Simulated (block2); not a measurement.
# [HO2]− (hydroperoxide(1-)) at DMRG/STO-6G, part 2 of 2

block2 0.5.4.

## 3. Doublet neutral HO2: the energy at DMRG/STO-6G

Input file dmrg.py:

```python
import numpy as np
from pyscf import cc, dft, gto, mp, scf
from pyblock2._pyscf.ao2mo import integrals as itg
from pyblock2.driver.core import DMRGDriver, SymmetryTypes
from scipy.stats import linregress

geom = """
O     -0.355040     1.013280    -0.080710
O     -0.244450    -0.436620    -0.180910
H      0.599490    -0.576670     0.261620
"""
mol = gto.M(
    atom=geom,
    basis="sto-6g",
    spin=1,
    verbose=3,
    max_memory=2000,
)
print("nao                            = %d" % (mol.nao))
mf = scf.UHF(mol)
mf.conv_tol = 1e-10
mf.max_cycle = 200
mf.kernel()
if not mf.converged:
    mf = mf.newton().run(mf.mo_coeff, mf.mo_occ)
for _ in range(5):
    mo, _, ok, _ = mf.stability(return_status=True)
    if ok:
        break
    mf.kernel(mf.make_rdm1(mo, mf.mo_occ))
print(f"E(HF)                          = {mf.e_tot:.10f}")
print(f"<S^2> of the reference         = {mf.spin_square()[0]:.4f}")
ref = mf
pt = mp.MP2(ref, frozen=2).run()
mycc = cc.CCSD(ref, frozen=2)
mycc.max_cycle = 150
mycc.kernel()
print("E(MP2)                         = %.10f" % (pt.e_tot))
if mycc.converged:
    print(f"E(CCSD)                        = {mycc.e_tot:.10f}")
    print("E(CCSD(T))                     = %.10f" % (mycc.e_tot + mycc.ccsd_t()))
ks = dft.UKS(mol, xc="r2scan").set(conv_tol=1e-9, verbose=3).run(mf.make_rdm1())
if ks.converged:
    print("E(r2SCAN)                      = %.8f" % (ks.e_tot))
ks = dft.UKS(mol, xc="pbe0").set(conv_tol=1e-9, verbose=3).run(mf.make_rdm1())
if ks.converged:
    print("E(PBE0)                        = %.8f" % (ks.e_tot))
ks = dft.UKS(mol, xc="hse06").set(conv_tol=1e-9, verbose=3).run(mf.make_rdm1())
if ks.converged:
    print(f"E(HSE06)                       = {ks.e_tot:.8f}")
ks = dft.UKS(mol, xc="blyp").set(conv_tol=1e-9, verbose=3).run(mf.make_rdm1())
if ks.converged:
    print(f"E(BLYP)                        = {ks.e_tot:.8f}")
ks = dft.UKS(mol, xc="camb3lyp").set(conv_tol=1e-9, verbose=3).run(mf.make_rdm1())
if ks.converged:
    print(f"E(CAM-B3LYP)                   = {ks.e_tot:.8f}")
ncas, n_elec, spin, ecore, h1e, g2e, orb_sym = itg.get_uhf_integrals(mf, ncore=2, ncas=9, pg_symm=False, g2e_symm=8)
driver = DMRGDriver(scratch="./tmp", symm_type=SymmetryTypes.SZ, stack_mem=1500 << 20, n_threads=1)
driver.initialize_system(n_sites=ncas, n_elec=n_elec, spin=spin, orb_sym=orb_sym)
mpo = driver.get_qc_mpo(h1e=h1e, g2e=g2e, ecore=ecore, iprint=0)
ket = driver.get_random_mps(tag="GS", bond_dim=18, nroots=1)
bond_dims = [18] * 4 + [37] * 3 + [75] * 4 + [150] * 2
noises = [0.001] * 4 + [0.0001] * 3 + [0.0001] * 4 + [1e-05] * 2 + [0]
thrds = [1e-08] * 13
e = driver.dmrg(mpo, ket, n_sweeps=19, tol=1e-06, bond_dims=bond_dims, noises=noises, thrds=thrds, iprint=2)
ms, dws, es = driver.get_dmrg_results()
print("DW                             = %.3e" % (dws[-1]))
print("total energy                   = %.10f" % (e))
dm1 = driver.get_1pdm(ket)
print("natural occupations            =", np.round(np.concatenate([np.linalg.eigvalsh(x)[::-1] for x in dm1]), 5).tolist())
print("single-orbital entropies       =", np.round(driver.get_orbital_entropies(ket, orb_type=1), 4).tolist())
print("largest bipartite entropy      = %.4f" % (max(driver.get_bipartite_entanglement(ket))))
ket = driver.adjust_mps(ket, dot=2)[0]
back = [90, 75, 60, 45]
driver.dmrg(mpo, ket, n_sweeps=4 * len(back), tol=0, bond_dims=[m for m in back for _ in range(4)], noises=[0] * (4 * len(back)), thrds=[1e-9] * (4 * len(back)), iprint=1)
ms, dws, es = driver.get_dmrg_results()
ms, dws, es = ms[3::4], dws[3::4], np.array(es)[3::4, 0]
fit = linregress(dws, es)
print("bond dimensions                =", np.round(ms, 1).tolist())
print("discarded weights              =", np.round(dws, 12).tolist())
print("E(M)                           =", np.round(es, 9).tolist())
print(f"extrapolated energy            = {fit.intercept:.8f}")
print("extrapolation error            = %.3e" % (abs(fit.intercept - es.min()) / 5))
```

Started as:

```sh
python dmrg.py
```

The log of the run:

```text
nao                            = 11

converged SCF energy = -149.608404204271  <S^2> = 0.8256383  2S+1 = 2.0742597
<class 'pyscf.scf.uhf.UHF'> wavefunction is stable in the internal stability analysis
E(HF)                          = -149.6084042043
<S^2> of the reference         = 0.8256
E(UMP2) = -149.667041405487  E_corr = -0.0586372012154954
E(SCS-UMP2) = -149.673753063674  E_corr = -0.0653488594028462
E(UCCSD) = -149.7005112733944  E_corr = -0.09210706912329582
E(MP2)                         = -149.6670414055
E(CCSD)                        = -149.7005112734
UCCSD(T) correction = -0.00108961718387516
E(CCSD(T))                     = -149.7016008906
converged SCF energy = -150.228770924477  <S^2> = 0.75119204  2S+1 = 2.0011917
E(r2SCAN)                      = -150.22877092
converged SCF energy = -150.13233950679  <S^2> = 0.75188213  2S+1 = 2.0018812
E(PBE0)                        = -150.13233951
converged SCF energy = -150.142164822001  <S^2> = 0.75193419  2S+1 = 2.0019333
E(HSE06)                       = -150.14216482
converged SCF energy = -150.235589988242  <S^2> = 0.75074085  2S+1 = 2.0007407
E(BLYP)                        = -150.23558999
converged SCF energy = -150.207017798119  <S^2> = 0.75181987  2S+1 = 2.001819
E(CAM-B3LYP)                   = -150.20701780
Environment initialization | Nsites =     9 | Center =     0
 INIT-R <-- Site =    6 ..  Bmem =   400 B Rmem =   400 B T = 0.00
 INIT-R <-- Site =    5 ..  Bmem = 12.5 KB Rmem = 12.5 KB T = 0.00
 INIT-R <-- Site =    4 ..  Bmem =  235 KB Rmem = 29.0 KB T = 0.00
 INIT-R <-- Site =    3 ..  Bmem =  577 KB Rmem = 58.7 KB T = 0.01
 INIT-R <-- Site =    2 ..  Bmem =  842 KB Rmem = 49.5 KB T = 0.04
 INIT-R <-- Site =    1 ..  Bmem =  495 KB Rmem = 45.8 KB T = 0.01
 INIT-R <-- Site =    0 ..  Bmem =  445 KB Rmem = 35.9 KB T = 0.01
Time init sweep =        0.065 | MaxBmem =  842 KB | MaxRmem = 49.5 KB
 | Tread = 0.000 | Twrite = 0.001 | Tfpread = 0.000 | Tfpwrite = 0.000 | data = 232 KB | cpsd = 196 KB | Tasync = 0.000

Sweep =    0 | Direction =  forward | Bond dimension =   18 | Noise =  1.00e-03 | Dav threshold =  1.00e-08
 --> Site =    0-   1 .. Mmps =    4 Ndav =  11 E =   -147.8540910784 Error = 0.00e+00 FLOPS = 2.75e+07 Tdav = 0.00 T = 0.01
 --> Site =    1-   2 .. Mmps =   16 Ndav =   9 E =   -148.4453612445 Error = 0.00e+00 FLOPS = 1.74e+08 Tdav = 0.00 T = 0.01
 --> Site =    2-   3 .. Mmps =   18 Ndav =   7 E =   -148.7262919199 Error = 1.18e-06 FLOPS = 5.10e+08 Tdav = 0.00 T = 0.02
 --> Site =    3-   4 .. Mmps =   18 Ndav =  11 E =   -148.8888411437 Error = 1.07e-04 FLOPS = 8.47e+08 Tdav = 0.00 T = 0.05
 --> Site =    4-   5 .. Mmps =   18 Ndav =  15 E =   -149.3604026201 Error = 4.47e-04 FLOPS = 1.15e+09 Tdav = 0.01 T = 0.03
 --> Site =    5-   6 .. Mmps =   18 Ndav =  19 E =   -149.6636552567 Error = 3.47e-04 FLOPS = 1.24e+09 Tdav = 0.01 T = 0.02
 --> Site =    6-   7 .. Mmps =   18 Ndav =   8 E =   -149.6632990179 Error = 3.62e-05 FLOPS = 5.62e+08 Tdav = 0.00 T = 0.01
 --> Site =    7-   8 .. Mmps =   18 Ndav =   2 E =   -149.6632813083 Error = 1.00e-12 FLOPS = 1.05e+08 Tdav = 0.00 T = 0.00
Time elapsed =      0.137 | E =    -149.6636552567 | DW = 4.46959e-04
Time sweep =        0.137 | 22.3 MFLOP/SWP
 | Dmem = 65.6 KB (10%) | Imem = 187 KB (92%) | Hmem = 1.22 MB | Wmem = 3.44 KB | Pmem = 27.1 KB
 | Tread = 0.001 | Twrite = 0.001 | Tfpread = 0.000 | Tfpwrite = 0.000 | Tmporead = 0.000
 | data = 150 KB | cpsd = 119 KB | Tasync = 0.000
 | Trot = 0.002 | Tctr = 0.000 | Tint = 0.000 | Tmid = 0.000 | Tdctr = 0.001 | Tdiag = 0.001 | Tinfo = 0.003
 | Teff = 0.091 | Tprt = 0.003 | Teig = 0.024 | Tblk = 0.130 | Tmve = 0.007 | Tdm = 0.000 | Tsplt = 0.001 | Tsvd = 0.000 | Torth = 0.000

Sweep =    1 | Direction = backward | Bond dimension =   18 | Noise =  1.00e-03 | Dav threshold =  1.00e-08
 <-- Site =    7-   8 .. Mmps =    4 Ndav =   1 E =   -149.6632813083 Error = 0.00e+00 FLOPS = 7.48e+07 Tdav = 0.00 T = 0.00
 <-- Site =    6-   7 .. Mmps =   16 Ndav =   4 E =   -149.6632990193 Error = 0.00e+00 FLOPS = 5.35e+08 Tdav = 0.00 T = 0.01
 <-- Site =    5-   6 .. Mmps =   18 Ndav =  11 E =   -149.6636552566 Error = 2.92e-04 FLOPS = 1.33e+09 Tdav = 0.00 T = 0.01
 <-- Site =    4-   5 .. Mmps =   18 Ndav =  13 E =   -149.6812538468 Error = 5.24e-04 FLOPS = 1.17e+09 Tdav = 0.00 T = 0.03
 <-- Site =    3-   4 .. Mmps =   18 Ndav =   8 E =   -149.6891653487 Error = 4.16e-05 FLOPS = 1.09e+09 Tdav = 0.00 T = 0.02
 <-- Site =    2-   3 .. Mmps =   18 Ndav =   7 E =   -149.6982877332 Error = 3.71e-06 FLOPS = 8.04e+08 Tdav = 0.00 T = 0.01
 <-- Site =    1-   2 .. Mmps =   18 Ndav =   1 E =   -149.6982877013 Error = 1.06e-06 FLOPS = 2.38e+08 Tdav = 0.00 T = 0.01
 <-- Site =    0-   1 .. Mmps =   18 Ndav =   1 E =   -149.6982876779 Error = 7.84e-19 FLOPS = 8.19e+07 Tdav = 0.00 T = 0.00
Time elapsed =      0.227 | E =    -149.6982877332 | DE = -3.46e-02 | DW = 5.23656e-04
Time sweep =        0.090 | 13.8 MFLOP/SWP
 | Dmem = 48.9 KB (14%) | Imem = 40.5 KB (97%) | Hmem = 893 KB | Wmem = 3.44 KB | Pmem = 25.9 KB
 | Tread = 0.000 | Twrite = 0.001 | Tfpread = 0.000 | Tfpwrite = 0.000 | Tmporead = 0.000
 | data = 168 KB | cpsd = 137 KB | Tasync = 0.000
 | Trot = 0.002 | Tctr = 0.000 | Tint = 0.000 | Tmid = 0.000 | Tdctr = 0.001 | Tdiag = 0.001 | Tinfo = 0.002
 | Teff = 0.054 | Tprt = 0.003 | Teig = 0.013 | Tblk = 0.083 | Tmve = 0.006 | Tdm = 0.000 | Tsplt = 0.001 | Tsvd = 0.000 | Torth = 0.000

[... 2 lines left out ...]
 --> Site =    1-   2 .. Mmps =   11 Ndav =   2 E =   -149.6982877017 Error = 0.00e+00 FLOPS = 3.31e+08 Tdav = 0.00 T = 0.00
[... 2 lines left out ...]
 --> Site =    4-   5 .. Mmps =   18 Ndav =  10 E =   -149.6991459034 Error = 5.87e-04 FLOPS = 1.27e+09 Tdav = 0.00 T = 0.02
[... 2 lines left out ...]
 --> Site =    7-   8 .. Mmps =   18 Ndav =   2 E =   -149.6987081592 Error = 1.59e-12 FLOPS = 6.89e+07 Tdav = 0.00 T = 0.00
[... 11 lines left out ...]
 <-- Site =    5-   6 .. Mmps =   18 Ndav =   7 E =   -149.6991357659 Error = 2.50e-04 FLOPS = 1.33e+09 Tdav = 0.00 T = 0.01
[... 2 lines left out ...]
 <-- Site =    2-   3 .. Mmps =   18 Ndav =   3 E =   -149.6988580718 Error = 3.91e-06 FLOPS = 6.66e+08 Tdav = 0.00 T = 0.01
[... 11 lines left out ...]
 --> Site =    0-   1 .. Mmps =    4 Ndav =   1 E =   -149.6988580501 Error = 0.00e+00 FLOPS = 8.28e+07 Tdav = 0.00 T = 0.00
[... 2 lines left out ...]
 --> Site =    3-   4 .. Mmps =   37 Ndav =   5 E =   -149.6988932804 Error = 1.43e-08 FLOPS = 1.15e+09 Tdav = 0.00 T = 0.02
[... 2 lines left out ...]
 --> Site =    6-   7 .. Mmps =   37 Ndav =   3 E =   -149.7002233888 Error = 1.67e-07 FLOPS = 9.41e+08 Tdav = 0.00 T = 0.01
[... 11 lines left out ...]
 <-- Site =    6-   7 .. Mmps =   16 Ndav =   1 E =   -149.7002233888 Error = 0.00e+00 FLOPS = 7.35e+08 Tdav = 0.00 T = 0.01
[... 2 lines left out ...]
 <-- Site =    3-   4 .. Mmps =   37 Ndav =   7 E =   -149.7022464271 Error = 6.26e-06 FLOPS = 2.02e+09 Tdav = 0.01 T = 0.05
[... 2 lines left out ...]
 <-- Site =    0-   1 .. Mmps =   23 Ndav =   1 E =   -149.7024132858 Error = 1.55e-20 FLOPS = 1.88e+08 Tdav = 0.00 T = 0.00
[... 11 lines left out ...]
 --> Site =    2-   3 .. Mmps =   37 Ndav =   3 E =   -149.7024135585 Error = 2.67e-09 FLOPS = 1.47e+09 Tdav = 0.00 T = 0.01
[... 2 lines left out ...]
 --> Site =    5-   6 .. Mmps =   37 Ndav =   6 E =   -149.7026024752 Error = 1.08e-05 FLOPS = 1.71e+09 Tdav = 0.00 T = 0.02
[... 11 lines left out ...]
 <-- Site =    7-   8 .. Mmps =    4 Ndav =   1 E =   -149.7025903435 Error = 0.00e+00 FLOPS = 1.91e+08 Tdav = 0.00 T = 0.00
[... 2 lines left out ...]
 <-- Site =    4-   5 .. Mmps =   75 Ndav =   7 E =   -149.7028148621 Error = 1.36e-06 FLOPS = 2.50e+09 Tdav = 0.02 T = 0.06
[... 2 lines left out ...]
 <-- Site =    1-   2 .. Mmps =   75 Ndav =   3 E =   -149.7029722910 Error = 2.55e-10 FLOPS = 1.31e+09 Tdav = 0.00 T = 0.02
[... 11 lines left out ...]
 --> Site =    1-   2 .. Mmps =   16 Ndav =   1 E =   -149.7029722910 Error = 0.00e+00 FLOPS = 1.09e+09 Tdav = 0.00 T = 0.01
[... 2 lines left out ...]
 --> Site =    4-   5 .. Mmps =   75 Ndav =   5 E =   -149.7029799748 Error = 1.46e-06 FLOPS = 2.89e+09 Tdav = 0.02 T = 0.11
[... 2 lines left out ...]
 --> Site =    7-   8 .. Mmps =   66 Ndav =   1 E =   -149.7029783966 Error = 1.90e-20 FLOPS = 5.84e+08 Tdav = 0.00 T = 0.01
[... 11 lines left out ...]
 <-- Site =    5-   6 .. Mmps =   56 Ndav =   2 E =   -149.7029784292 Error = 0.00e+00 FLOPS = 2.17e+09 Tdav = 0.00 T = 0.02
[... 2 lines left out ...]
 <-- Site =    2-   3 .. Mmps =   75 Ndav =   2 E =   -149.7029781812 Error = 7.54e-08 FLOPS = 2.06e+09 Tdav = 0.00 T = 0.03
[... 11 lines left out ...]
 --> Site =    0-   1 .. Mmps =    4 Ndav =   1 E =   -149.7029781789 Error = 0.00e+00 FLOPS = 5.38e+08 Tdav = 0.00 T = 0.00
[... 2 lines left out ...]
 --> Site =    3-   4 .. Mmps =   75 Ndav =   3 E =   -149.7029790088 Error = 1.77e-07 FLOPS = 2.95e+09 Tdav = 0.01 T = 0.09
[... 2 lines left out ...]
 --> Site =    6-   7 .. Mmps =   75 Ndav =   1 E =   -149.7029796794 Error = 9.33e-09 FLOPS = 1.29e+09 Tdav = 0.00 T = 0.02
[... 11 lines left out ...]
 <-- Site =    6-   7 .. Mmps =   16 Ndav =   1 E =   -149.7029796794 Error = 0.00e+00 FLOPS = 1.28e+09 Tdav = 0.00 T = 0.01
 <-- Site =    5-   6 .. Mmps =   56 Ndav =   2 E =   -149.7029797108 Error = 0.00e+00 FLOPS = 2.18e+09 Tdav = 0.00 T = 0.02
 <-- Site =    4-   5 .. Mmps =  150 Ndav =   4 E =   -149.7029811697 Error = 5.19e-11 FLOPS = 2.96e+09 Tdav = 0.02 T = 0.10
 <-- Site =    3-   4 .. Mmps =  150 Ndav =   3 E =   -149.7029819886 Error = 2.23e-09 FLOPS = 2.82e+09 Tdav = 0.02 T = 0.20
 <-- Site =    2-   3 .. Mmps =  150 Ndav =   1 E =   -149.7029819886 Error = 1.03e-10 FLOPS = 1.97e+09 Tdav = 0.00 T = 0.07
 <-- Site =    1-   2 .. Mmps =  150 Ndav =   1 E =   -149.7029819886 Error = 8.21e-20 FLOPS = 1.53e+09 Tdav = 0.00 T = 0.04
 <-- Site =    0-   1 .. Mmps =   60 Ndav =   1 E =   -149.7029819886 Error = 4.64e-20 FLOPS = 7.35e+08 Tdav = 0.00 T = 0.02
[... 8 lines left out ...]
Sweep =   12 | Direction =  forward | Bond dimension =  150 | Noise =  1.00e-05 | Dav threshold =  1.00e-08
 --> Site =    0-   1 .. Mmps =    4 Ndav =   1 E =   -149.7029819886 Error = 0.00e+00 FLOPS = 7.99e+08 Tdav = 0.00 T = 0.00
 --> Site =    1-   2 .. Mmps =   16 Ndav =   1 E =   -149.7029819886 Error = 0.00e+00 FLOPS = 1.51e+09 Tdav = 0.00 T = 0.02
 --> Site =    2-   3 .. Mmps =   56 Ndav =   1 E =   -149.7029819886 Error = 0.00e+00 FLOPS = 2.24e+09 Tdav = 0.00 T = 0.04
 --> Site =    3-   4 .. Mmps =  150 Ndav =   1 E =   -149.7029819886 Error = 2.44e-13 FLOPS = 2.65e+09 Tdav = 0.01 T = 0.18
 --> Site =    4-   5 .. Mmps =  150 Ndav =   1 E =   -149.7029819886 Error = 7.41e-10 FLOPS = 2.81e+09 Tdav = 0.01 T = 0.19
 --> Site =    5-   6 .. Mmps =  150 Ndav =   1 E =   -149.7029819886 Error = 5.94e-10 FLOPS = 2.29e+09 Tdav = 0.00 T = 0.07
 --> Site =    6-   7 .. Mmps =  150 Ndav =   1 E =   -149.7029819886 Error = 9.29e-19 FLOPS = 1.66e+09 Tdav = 0.00 T = 0.04
 --> Site =    7-   8 .. Mmps =   83 Ndav =   1 E =   -149.7029819886 Error = 2.49e-20 FLOPS = 8.31e+08 Tdav = 0.00 T = 0.02
Time elapsed =      2.963 | E =    -149.7029819886 | DE = 4.48e-12 | DW = 7.41003e-10
Time sweep =        0.560 | 56.5 MFLOP/SWP
 | Dmem = 2.17 MB (2%) | Imem = 67.7 KB (97%) | Hmem = 31.1 MB | Wmem = 23.4 KB | Pmem = 330 KB
 | Tread = 0.013 | Twrite = 0.008 | Tfpread = 0.012 | Tfpwrite = 0.007 | Tmporead = 0.000
 | data = 6.74 MB | cpsd = 5.39 MB | Tasync = 0.000
 | Trot = 0.040 | Tctr = 0.000 | Tint = 0.000 | Tmid = 0.000 | Tdctr = 0.008 | Tdiag = 0.002 | Tinfo = 0.003
 | Teff = 0.434 | Tprt = 0.015 | Teig = 0.024 | Tblk = 0.505 | Tmve = 0.054 | Tdm = 0.002 | Tsplt = 0.012 | Tsvd = 0.000 | Torth = 0.000

Sweep =   13 | Direction = backward | Bond dimension =  150 | Noise =  0.00e+00 | Dav threshold =  1.00e-07
 <-- Site =    7-   8 .. Mmps =    4 Ndav =   1 E =   -149.7029819886 Error = 0.00e+00 FLOPS = 7.82e+08 Tdav = 0.00 T = 0.00
 <-- Site =    6-   7 .. Mmps =   16 Ndav =   1 E =   -149.7029819886 Error = 0.00e+00 FLOPS = 1.66e+09 Tdav = 0.00 T = 0.02
 <-- Site =    5-   6 .. Mmps =   52 Ndav =   1 E =   -149.7029819886 Error = 6.40e-23 FLOPS = 2.31e+09 Tdav = 0.00 T = 0.04
 <-- Site =    4-   5 .. Mmps =  100 Ndav =   1 E =   -149.7029819886 Error = 2.34e-20 FLOPS = 2.62e+09 Tdav = 0.01 T = 0.18
 <-- Site =    3-   4 .. Mmps =  148 Ndav =   1 E =   -149.7029819886 Error = 5.40e-20 FLOPS = 2.60e+09 Tdav = 0.01 T = 0.12
 <-- Site =    2-   3 .. Mmps =  104 Ndav =   1 E =   -149.7029819886 Error = 6.28e-20 FLOPS = 2.02e+09 Tdav = 0.00 T = 0.05
 <-- Site =    1-   2 .. Mmps =   67 Ndav =   1 E =   -149.7029819886 Error = 5.58e-20 FLOPS = 1.38e+09 Tdav = 0.00 T = 0.03
 <-- Site =    0-   1 .. Mmps =   26 Ndav =   1 E =   -149.7029819886 Error = 2.83e-21 FLOPS = 4.82e+08 Tdav = 0.00 T = 0.01
Time elapsed =      3.410 | E =    -149.7029819886 | DE = 4.73e-12 | DW = 6.27983e-20
Time sweep =        0.446 | 52.4 MFLOP/SWP
 | Dmem = 2.17 MB (2%) | Imem = 67.7 KB (97%) | Hmem = 30.6 MB | Wmem = 23.3 KB | Pmem = 0 B
 | Tread = 0.006 | Twrite = 0.006 | Tfpread = 0.006 | Tfpwrite = 0.004 | Tmporead = 0.000
 | data = 4.12 MB | cpsd = 3.22 MB | Tasync = 0.000
 | Trot = 0.023 | Tctr = 0.000 | Tint = 0.000 | Tmid = 0.000 | Tdctr = 0.001 | Tdiag = 0.002 | Tinfo = 0.003
 | Teff = 0.361 | Tprt = 0.000 | Teig = 0.024 | Tblk = 0.412 | Tmve = 0.034 | Tdm = 0.000 | Tsplt = 0.007 | Tsvd = 0.000 | Torth = 0.000

DW                             = 6.280e-20
total energy                   = -149.7029819886
natural occupations            = [0.99937, 0.99913, 0.99911, 0.99831, 0.99677, 0.98627, 0.95545, 0.05073, 0.01486, 0.99926, 0.99903, 0.9979, 0.98653, 0.97729, 0.95753, 0.04267, 0.02536, 0.01444]
single-orbital entropies       = [0.0452, 0.0458, 0.1317, 0.1851, 0.3448, 0.0986, 0.1972, 0.3571, 0.1119]
largest bipartite entropy      = 0.5788

Sweep =    0 | Direction =  forward | Bond dimension =   90 | Noise =  0.00e+00 | Dav threshold =  1.00e-09
Time elapsed =      0.351 | E =    -149.7029819925 | DW = 6.26902e-19

Sweep =    1 | Direction = backward | Bond dimension =   90 | Noise =  0.00e+00 | Dav threshold =  1.00e-09
Time elapsed =      0.650 | E =    -149.7029819925 | DE = 1.42e-14 | DW = 3.44751e-17

Sweep =    2 | Direction =  forward | Bond dimension =   90 | Noise =  0.00e+00 | Dav threshold =  1.00e-09
Time elapsed =      0.952 | E =    -149.7029819925 | DE = 0.00e+00 | DW = 5.49305e-19

Sweep =    3 | Direction = backward | Bond dimension =   90 | Noise =  0.00e+00 | Dav threshold =  1.00e-09
Time elapsed =      1.248 | E =    -149.7029819925 | DE = -7.11e-15 | DW = 3.42567e-17

Sweep =    4 | Direction =  forward | Bond dimension =   75 | Noise =  0.00e+00 | Dav threshold =  1.00e-09
Time elapsed =      1.539 | E =    -149.7029819925 | DE = 2.13e-14 | DW = 1.69362e-07

Sweep =    5 | Direction = backward | Bond dimension =   75 | Noise =  0.00e+00 | Dav threshold =  1.00e-09
Time elapsed =      1.813 | E =    -149.7029819760 | DE = 1.65e-08 | DW = 1.69010e-07

Sweep =    6 | Direction =  forward | Bond dimension =   75 | Noise =  0.00e+00 | Dav threshold =  1.00e-09
Time elapsed =      2.090 | E =    -149.7029819525 | DE = 2.34e-08 | DW = 1.59065e-07

Sweep =    7 | Direction = backward | Bond dimension =   75 | Noise =  0.00e+00 | Dav threshold =  1.00e-09
Time elapsed =      2.364 | E =    -149.7029819525 | DE = 2.09e-11 | DW = 1.59094e-07

Sweep =    8 | Direction =  forward | Bond dimension =   60 | Noise =  0.00e+00 | Dav threshold =  1.00e-09
Time elapsed =      2.608 | E =    -149.7029815052 | DE = 4.47e-07 | DW = 5.06682e-06

Sweep =    9 | Direction = backward | Bond dimension =   60 | Noise =  0.00e+00 | Dav threshold =  1.00e-09
Time elapsed =      2.849 | E =    -149.7029799902 | DE = 1.52e-06 | DW = 5.06471e-06

Sweep =   10 | Direction =  forward | Bond dimension =   60 | Noise =  0.00e+00 | Dav threshold =  1.00e-09
Time elapsed =      3.086 | E =    -149.7029779789 | DE = 2.01e-06 | DW = 3.92984e-06

Sweep =   11 | Direction = backward | Bond dimension =   60 | Noise =  0.00e+00 | Dav threshold =  1.00e-09
Time elapsed =      3.320 | E =    -149.7029779791 | DE = -1.70e-10 | DW = 3.93040e-06

Sweep =   12 | Direction =  forward | Bond dimension =   45 | Noise =  0.00e+00 | Dav threshold =  1.00e-09
Time elapsed =      3.528 | E =    -149.7029693943 | DE = 8.58e-06 | DW = 3.77486e-05

Sweep =   13 | Direction = backward | Bond dimension =   45 | Noise =  0.00e+00 | Dav threshold =  1.00e-09
Time elapsed =      3.721 | E =    -149.7029606232 | DE = 8.77e-06 | DW = 3.73014e-05

Sweep =   14 | Direction =  forward | Bond dimension =   45 | Noise =  0.00e+00 | Dav threshold =  1.00e-09
Time elapsed =      3.913 | E =    -149.7029580549 | DE = 2.57e-06 | DW = 3.55171e-05

Sweep =   15 | Direction = backward | Bond dimension =   45 | Noise =  0.00e+00 | Dav threshold =  1.00e-09
Time elapsed =      4.103 | E =    -149.7029580338 | DE = 2.11e-08 | DW = 3.55065e-05

bond dimensions                = [90, 75, 60, 45]
discarded weights              = [0.0, 1.59094e-07, 3.930404e-06, 3.5506516e-05]
E(M)                           = [-149.702981992, -149.702981953, -149.702977979, -149.702958034]
extrapolated energy            = -149.70298159
extrapolation error            = 8.141e-08
```

It took 15 s on 1 thread of Arm Neoverse V2, shared host; peak memory 0.29 GiB.

## 4. Results

The summary covers parts 1 to 2.

At DMRG/STO-6G, 2 core orbitals frozen:

```
                                           quantity          value
                   run 1, DMRG/STO-6G: total energy  -149.43324 Eh
 run 1, DMRG/STO-6G: T1 diagnostic of the CCSD step          0.008
                  doublet neutral HO2: total energy  -149.70298 Eh
vertical detachment energy (to the doublet neutral)      -7.340 eV
```

In words: The species is unbound against losing an electron at this level, by 7.34 eV (−169 kcal/mol); missing correlation or diffuse functions can give that sign where the real anion is bound. In a minimal basis such a difference can be off by several eV, whatever the method.
